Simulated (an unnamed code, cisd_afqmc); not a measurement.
System: F, charge 0, doublet.

Quantity: first ionisation energy (F+ (triplet) against F (doublet)), in eV. Radicals and triplets start from unrestricted determinants; spin-orbit coupling is neglected. Cores are frozen in correlated methods. Rows without X2C or -DK are non-relativistic. AFQMC/CISD: phaseless, guided by CISD from CCSD amplitudes; bars are statistical, one sigma. Outlying blocks are dropped, and bars are widened where a walk drifts. Over all cases where full CI ran beside it in this data, AFQMC minus full CI had a median of +0.1 mEh and passed +0.4 mEh in a tenth of the cases. CBS(X,Y): correlation extrapolated as X^-3, Hartree-Fock from the larger set. A bracket is a step between two methods taken in the basis named. The functionals are non-relativistic, so their misses hold any scalar relativity. 'core' is core correlation in cc-pwCVTZ, 'X2C' scalar relativity in cc-pVTZ-DK, both at CCSD(T). Full CI freezes restricted core orbitals, also for open shells; the composite that ends in it estimates full CI at the basis-set limit.

Measured: 17.42 eV (NIST values in pymatgen's periodic table), between the lowest fine-structure levels.

| level | program | first ionisation energy (eV) | error against that value |
|---|---|---|---|
| PBE/def2-TZVPD | unnamed code | 17.65 | 0.23 |
| r2SCANh/def2-TZVPD | unnamed code | 17.47 | 0.05 |
| CAM-B3LYP/def2-TZVPD | unnamed code | 17.73 | 0.31 |
| MP2/aug-cc-pVTZ | unnamed code | 17.31 | -0.11 |
| MP2/CBS(aug-cc-pVTZ,aug-cc-pVQZ) | unnamed code | 17.47 | 0.05 |
| CCSD/aug-cc-pVTZ | unnamed code | 17.21 | -0.21 |
| CCSD/CBS(aug-cc-pVTZ,aug-cc-pVQZ) | unnamed code | 17.35 | -0.07 |
| AFQMC/CISD/aug-cc-pVQZ | cisd_afqmc | 17.35 ± 0.01 | -0.07 |
| CCSD(T)/CBS(aug-cc-pVTZ,aug-cc-pVQZ) + [AFQMC/CISD - CCSD(T)]/aug-cc-pVTZ + core + X2C | unnamed code + cisd_afqmc | 17.43 ± 0.01 | 0.01 |
| CCSD(T)/CBS(aug-cc-pVTZ,aug-cc-pVQZ) + [AFQMC/CISD - CCSD(T)]/aug-cc-pVQZ + core + X2C | unnamed code + cisd_afqmc | 17.43 ± 0.01 | 0.01 |
| CCSD(T)/CBS(aug-cc-pVTZ,aug-cc-pVQZ) + [CCSDT(Q) - CCSD(T)]/aug-cc-pVQZ + [FCI - CCSDT(Q)]/aug-cc-pVDZ + core + X2C | unnamed code | 17.43 | 0.01 |

The unnamed code is a program for electronic structure.
